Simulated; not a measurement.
# H₉O₄+: geometry at several levels

The task, for H₉O₄+: geometry at several levels. Charge +1.

Method: the levels named in each step.

### 1 The system as given

Bond lengths: O1–H5 0.962 Å, O1–H6 0.961 Å, O2–H7 0.962 Å, O2–H8 0.961 Å, O3–H9 0.962 Å, O3–H10 0.962 Å, O4–H11 1.019 Å, O4–H12 1.019 Å, O4–H13 1.019 Å. Angles: H5–O1–H6 107.4°, H7–O2–H8 107.4°, H9–O3–H10 107.5°, H11–O4–H12 108.0°, H11–O4–H13 108.3°, H12–O4–H13 108.3°.

Structure file:

```xyz
13

O    -0.5552   -0.7875    2.1849
O     2.2439    0.6032   -0.4786
O    -1.7180    0.8367   -1.4106
O     0.0303   -0.6695   -0.3037
H    -1.0851   -1.5139    2.5258
H     0.0881   -0.5584    2.8616
H     3.0824    0.1338   -0.5153
H     2.3267    1.3840   -1.0336
H    -1.9903    0.6839   -2.3201
H    -2.4832    1.1678   -0.9315
H     0.9203   -0.1822   -0.4005
H    -0.6894   -0.1013   -0.7475
H    -0.1870   -0.7440    0.6895
```

### 2 A rough first relaxation, PBE-D4/def2-SVP

This run stands in another session on the same molecule. It ended at:

```xyz
13

O    -0.6314   -0.8493    2.1849
O     2.3271    0.5249   -0.4485
O    -1.7204    0.8268   -1.5008
O     0.0251   -0.5394   -0.2528
H    -0.8067   -1.7604    2.4911
H    -0.1749   -0.4108    2.9287
H     3.0334   -0.0051   -0.8666
H     2.4763    1.4403   -0.7546
H    -2.1634    0.4030   -2.2616
H    -2.4149    1.3514   -1.0579
H     0.9446   -0.0774   -0.3725
H    -0.7191    0.0075   -0.7221
H    -0.1922   -0.6587    0.7529
```

### 3 Relaxation, r2SCAN-D4/def2-TZVPP

Contents of input.yaml:

```yaml
crystal:
  periodic: [false, false, false]
  atoms:
    - { symbol: O, position_ang: [-0.63141946, -0.84929578, 2.18494465] }
    - { symbol: O, position_ang: [2.32709656, 0.52490728, -0.44848849] }
    - { symbol: O, position_ang: [-1.72039922, 0.82676515, -1.50076473] }
    - { symbol: O, position_ang: [0.02513771, -0.53935407, -0.2528401] }
    - { symbol: H, position_ang: [-0.80671078, -1.76044018, 2.49106167] }
    - { symbol: H, position_ang: [-0.17489244, -0.41084127, 2.92869364] }
    - { symbol: H, position_ang: [3.03342704, -0.00512043, -0.86657609] }
    - { symbol: H, position_ang: [2.47627002, 1.4403489, -0.75456436] }
    - { symbol: H, position_ang: [-2.16337745, 0.40295044, -2.26162086] }
    - { symbol: H, position_ang: [-2.41494509, 1.35135626, -1.057876] }
    - { symbol: H, position_ang: [0.94456352, -0.07740251, -0.37247882] }
    - { symbol: H, position_ang: [-0.71905395, 0.00746749, -0.72210131] }
    - { symbol: H, position_ang: [-0.19222646, -0.65866126, 0.75294081] }
total_charge: 1
basis:
  gaussian: { orbitals: def2-TZVPP }
hamiltonian:
  xc: r2scan
  dispersion: d4
relax:
  f_tol: 0.004
  max_steps: 150
```

On the command line:

```bash
$ dft run input.yaml --threads 4 --pin off --max-ram 10240MiB --backend cpu --events-out ev --progress --plain --runs-dir out
```

Output:

```text
Warning: RAYON_NUM_THREADS=4 ignored (pool sized by the plan → 4); use --threads N
The last accepted step is kept in <dir> (removed where the run ends without a failure and the disk answers)
Engine: dft, x86_64-unknown-linux-gnu
Functional definition: r2SCAN
  parameter k0 = 0.174
  parameter k1 = 0.065
  parameter a1 = 4.9479
  exchange = r2scan_x(k0 = k0, k1 = k1, a1 = a1)
  correlation = r2scan_c
1135 factors; their error is unknown
mean field evaluation 1: about -8303.6296 eV, gradient 1.3e2 eV
mean field evaluation 2: about -8263.5109 eV, gradient 1.9e2 eV
mean field evaluation 4: about -8329.2114 eV, gradient 1.2e1 eV
mean field evaluation 8: about -8329.4149 eV, gradient 2.5e-2 eV
mean field evaluation 16: about -8329.4041 eV, gradient 8.0e-5 eV
mean field -8329.40407803 eV, -306.0999539949 hartree, gradient 8.0e-5 eV, S^2 0.000000; 0 other end points of the search recorded, 0 dependent functions left out
the calculation of the forces begins
reference -8329.40408961 eV, -306.0999544204 hartree; 20, 20 occupied and 230, 230 virtual orbitals, 1135 factors
relax step   1: F+E_penalty+E_count = -8329.43149445 eV  Δ(F+E_penalty+E_count) = +0.000e0 eV  max|allowed force component| = 8.316e-1 eV/Å  Δτ_max = 0.0000 Å  (27 SCF iters, accepted)
these checks for a lower state are left out or cut short: starts, cluster_reference, orbital_swaps, neighbouring_geometries, increment
1135 factors; their error is unknown
mean field -8329.43830790 eV, -306.1012119193 hartree, gradient 4.8e-6 eV, S^2 0.000000; 0 other end points of the search recorded, 0 dependent functions left out
the calculation of the forces begins
reference -8329.43831933 eV, -306.1012123391 hartree; 20, 20 occupied and 230, 230 virtual orbitals, 1135 factors
relax step   2: F+E_penalty+E_count = -8329.46582682 eV  Δ(F+E_penalty+E_count) = -3.433e-2 eV  max|allowed force component| = 3.179e-1 eV/Å  Δτ_max = 0.0151 Å  (30 SCF iters, accepted)
these checks for a lower state are left out or cut short: starts, cluster_reference, orbital_swaps, neighbouring_geometries, increment
1135 factors; their error is unknown
mean field -8329.44307478 eV, -306.1013870988 hartree, gradient 5.8e-6 eV, S^2 0.000000; 0 other end points of the search recorded, 0 dependent functions left out
the calculation of the forces begins
reference -8329.44308620 eV, -306.1013875186 hartree; 20, 20 occupied and 230, 230 virtual orbitals, 1135 factors
relax step   3: F+E_penalty+E_count = -8329.47020247 eV  Δ(F+E_penalty+E_count) = -4.376e-3 eV  max|allowed force component| = 2.170e-1 eV/Å  Δτ_max = 0.0529 Å  (30 SCF iters, accepted)
these checks for a lower state are left out or cut short: starts, cluster_reference, orbital_swaps, neighbouring_geometries, increment
1135 factors; their error is unknown
mean field evaluation 32: about -8329.4553 eV, gradient 1.1e0 eV
mean field -8329.44800735 eV, -306.1015683674 hartree, gradient 4.4e-6 eV, S^2 0.000000; 0 other end points of the search recorded, 0 dependent functions left out
the calculation of the forces begins
reference -8329.44801874 eV, -306.1015687859 hartree; 20, 20 occupied and 230, 230 virtual orbitals, 1135 factors
relax step   4: F+E_penalty+E_count = -8329.47535902 eV  Δ(F+E_penalty+E_count) = -5.157e-3 eV  max|allowed force component| = 6.997e-2 eV/Å  Δτ_max = 0.0223 Å  (31 SCF iters, accepted)
these checks for a lower state are left out or cut short: starts, cluster_reference, orbital_swaps, neighbouring_geometries, increment
1135 factors; their error is unknown
mean field -8329.44980935 eV, -306.1016345897 hartree, gradient 4.4e-6 eV, S^2 0.000000; 0 other end points of the search recorded, 0 dependent functions left out
the calculation of the forces begins
reference -8329.44982076 eV, -306.1016350090 hartree; 20, 20 occupied and 230, 230 virtual orbitals, 1135 factors
relax step   5: F+E_penalty+E_count = -8329.47706976 eV  Δ(F+E_penalty+E_count) = -1.711e-3 eV  max|allowed force component| = 1.815e-2 eV/Å  Δτ_max = 0.0344 Å  (29 SCF iters, accepted)
these checks for a lower state are left out or cut short: starts, cluster_reference, orbital_swaps, neighbouring_geometries, increment
1135 factors; their error is unknown
mean field -8329.45044592 eV, -306.1016579832 hartree, gradient 4.7e-6 eV, S^2 0.000000; 0 other end points of the search recorded, 0 dependent functions left out
the calculation of the forces begins
reference -8329.45045737 eV, -306.1016584041 hartree; 20, 20 occupied and 230, 230 virtual orbitals, 1135 factors
relax step   6: F+E_penalty+E_count = -8329.47759218 eV  Δ(F+E_penalty+E_count) = -5.224e-4 eV  max|allowed force component| = 4.227e-2 eV/Å  Δτ_max = 0.0380 Å  (30 SCF iters, accepted)
these checks for a lower state are left out or cut short: starts, cluster_reference, orbital_swaps, neighbouring_geometries, increment
1135 factors; their error is unknown
mean field -8329.45062480 eV, -306.1016645570 hartree, gradient 4.3e-6 eV, S^2 0.000000; 0 other end points of the search recorded, 0 dependent functions left out
the calculation of the forces begins
reference -8329.45063625 eV, -306.1016649779 hartree; 20, 20 occupied and 230, 230 virtual orbitals, 1135 factors
relax step   7: F+E_penalty+E_count = -8329.47777489 eV  Δ(F+E_penalty+E_count) = -1.827e-4 eV  max|allowed force component| = 1.405e-2 eV/Å  Δτ_max = 0.0074 Å  (30 SCF iters, accepted)
these checks for a lower state are left out or cut short: starts, cluster_reference, orbital_swaps, neighbouring_geometries, increment
1135 factors; their error is unknown
mean field evaluation 64: about -8329.4507 eV, gradient 7.7e-3 eV
mean field -8329.45071881 eV, -306.1016680119 hartree, gradient 4.3e-6 eV, S^2 0.000000; 0 other end points of the search recorded, 0 dependent functions left out
the calculation of the forces begins
reference -8329.45073028 eV, -306.1016684332 hartree; 20, 20 occupied and 230, 230 virtual orbitals, 1135 factors
relax step   8: F+E_penalty+E_count = -8329.47785234 eV  Δ(F+E_penalty+E_count) = -7.745e-5 eV  max|allowed force component| = 6.144e-3 eV/Å  Δτ_max = 0.0124 Å  (30 SCF iters, accepted)
these checks for a lower state are left out or cut short: starts, cluster_reference, orbital_swaps, neighbouring_geometries, increment
1135 factors; their error is unknown
mean field -8329.45074065 eV, -306.1016688145 hartree, gradient 4.3e-6 eV, S^2 0.000000; 0 other end points of the search recorded, 0 dependent functions left out
the calculation of the forces begins
reference -8329.45075212 eV, -306.1016692359 hartree; 20, 20 occupied and 230, 230 virtual orbitals, 1135 factors
relax step   9: F+E_penalty+E_count = -8329.47786417 eV  Δ(F+E_penalty+E_count) = -1.183e-5 eV  max|allowed force component| = 2.342e-3 eV/Å  Δτ_max = 0.0077 Å  (30 SCF iters, accepted)
1135 factors; their error is unknown
mean field evaluation 96: about -8329.4507 eV, gradient 5.1e-5 eV
mean field -8329.45074065 eV, -306.1016688145 hartree, gradient 4.3e-6 eV, S^2 0.000000; 1 other end points of the search recorded, 0 dependent functions left out
the calculation of the forces begins
reference -8329.45075212 eV, -306.1016692359 hartree; 20, 20 occupied and 230, 230 virtual orbitals, 1135 factors
Total energy: -8329.47787564 eV, -306.1026660069 hartree
Atom 0 at    -0.610290    -0.908687     2.208842 Å, force     0.000102    -0.001437     0.000911 eV/Å
Atom 1 at     2.359632     0.502712    -0.503279 Å, force     0.001190    -0.000477    -0.001056 eV/Å
Atom 2 at    -1.768360     0.787050    -1.526534 Å, force    -0.001236    -0.000682    -0.001076 eV/Å
Atom 3 at     0.020048    -0.432667    -0.202599 Å, force     0.000055    -0.001004    -0.000488 eV/Å
Atom 4 at    -0.741142    -1.822558     2.481631 Å, force     0.000522     0.002342    -0.000468 eV/Å
Atom 5 at    -0.276900    -0.436475     2.978057 Å, force    -0.000494    -0.000725    -0.000629 eV/Å
Atom 6 at     3.019458    -0.035531    -0.952297 Å, force    -0.001560     0.001534     0.000916 eV/Å
Atom 7 at     2.574899     1.420471    -0.696153 Å, force     0.000087    -0.001010     0.000157 eV/Å
Atom 8 at    -2.207035     0.324449    -2.247826 Å, force     0.000858     0.001263     0.001969 eV/Å
Atom 9 at    -2.411610     1.403177    -1.162613 Å, force     0.000510    -0.000636    -0.000653 eV/Å
Atom 10 at     0.938334    -0.016598    -0.347049 Å, force     0.000545     0.000300     0.000144 eV/Å
Atom 11 at    -0.722731     0.065494    -0.689786 Å, force    -0.000279     0.000496    -0.000286 eV/Å
Atom 12 at    -0.190834    -0.598156     0.779937 Å, force    -0.000300     0.000036     0.000559 eV/Å
Dipole moment:    -0.005494     0.115884     0.054283 e Å
```

Wall time 2 min (4 threads of AMD EPYC (Zen 3), shared host); peak memory 0.51 GiB.

Relaxation path:

```csv
step,E - E(step 1) (eV),largest force component (eV/Å)
1,0.0000,0.8316
2,-0.0343,0.3179
3,-0.0387,0.2170
4,-0.0439,0.0700
5,-0.0456,0.0181
6,-0.0461,0.0423
7,-0.0463,0.0140
8,-0.0464,0.0061
9,-0.0464,0.0023
```

Step 1 is the start.

Before: Bond lengths: O1–H5 0.977 Å, O1–H6 0.977 Å, O2–H7 0.977 Å, O2–H8 0.977 Å, O3–H9 0.977 Å, O3–H10 0.977 Å, O4–H11 1.036 Å, O4–H12 1.036 Å, O4–H13 1.036 Å. Angles: H5–O1–H6 105.3°, H7–O2–H8 105.3°, H9–O3–H10 105.3°, H11–O4–H12 110.5°, H11–O4–H13 110.5°, H12–O4–H13 110.5°.

After: Bond lengths: O1–H5 0.963 Å, O1–H6 0.962 Å, O2–H7 0.963 Å, O2–H8 0.962 Å, O3–H9 0.963 Å, O3–H10 0.962 Å, O4–H11 1.018 Å, O4–H12 1.018 Å, O4–H13 1.018 Å. Angles: H5–O1–H6 106.6°, H7–O2–H8 106.6°, H9–O3–H10 106.6°, H11–O4–H12 112.9°, H11–O4–H13 112.9°, H12–O4–H13 113.0°.

[end of part 1 of 2]
